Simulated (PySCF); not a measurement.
An unknown gives this computed stick spectrum. Level of theory: PySCF 2.14.0, density-fitted response routines, TDDFT PBE0/def2-SVPD, vertical, gas phase, core orbitals frozen in the response. Geometries: GFN2-xTB, one conformer each.

| state | E (eV) | f | main configurations (H = HOMO, L = LUMO) |
| --- | --- | --- | --- |
| S1 | 6.64 | 0.0085 | H→L (79%), H→L+1 (15%) |
| S2 | 6.94 | 0.0097 | H→L+1 (69%), H→L (18%) |
| S3 | 7.17 | 0.0077 | H-1→L (89%) |
| S4 | 7.39 | 0.0015 | H→L+2 (84%), H→L+1 (11%) |
| S5 | 7.61 | 0.0008 | H→L+3 (93%) |
| S6 | 7.71 | 0.022 | H-1→L+1 (94%) |

Triplets computed (Tamm–Dancoff): 6.44, 6.67 eV.

Question: Which candidate is it? All have the formula C4H8O2.
A. `CCOCC=O`
B. `OCC1COC1`
C. `O=C(OC)CC`

Answer: B. Its S1, at 6.64 eV, is the highest among the candidates; the nearest of the others has S1 at 6.01 eV. S1 is HOMO→LUMO (79%), HOMO→LUMO+1 (15%). Löwdin shares by element: HOMO oxygen 56% or more, carbon 19% or more, hydrogen 5% or more (atoms not listed hold the other 19%); LUMO carbon 25% or more, oxygen 16% or more, hydrogen 11% or more (atoms not listed hold the other 48%). At the same level the other candidates give, for their lowest levels:
- `CCOCC=O`: 4.10 eV (f 0.000); 5.91 eV (f 0.001); 7.06 eV (f 0.004); 7.29 eV (f 0.021); 7.45 eV (f 0.060); T1 3.49 eV; HOMO -7.40, LUMO -1.10 eV
- `CCC(=O)OC`: 6.01 eV (f 0.001); 7.52 eV (f 0.016); 8.05 eV (f 0.106); 8.22 eV (f 0.012); 8.37 eV (f 0.004); T1 5.45 eV; HOMO -8.08, LUMO 0.30 eV

Shape of the structure used: `[OH:1][CH2:2][CH:3]1[CH2:4][O:5][CH2:6]1`: O1–C2–C3–C4 -61°, H–O1–C2–C3 50°.

Without π bonds the low states may be Rydberg-like; a valence basis with one diffuse set may place them up to an eV too high.

Cost: 3 timed runs behind this (TDDFT PBE0/def2-SVPD; inputs of 14 atoms) took 23 to 40 s of wall time each, on one thread of Arm Neoverse V1 or Intel Xeon at 2.7 GHz (where recorded). Some hosts were shared with other jobs.
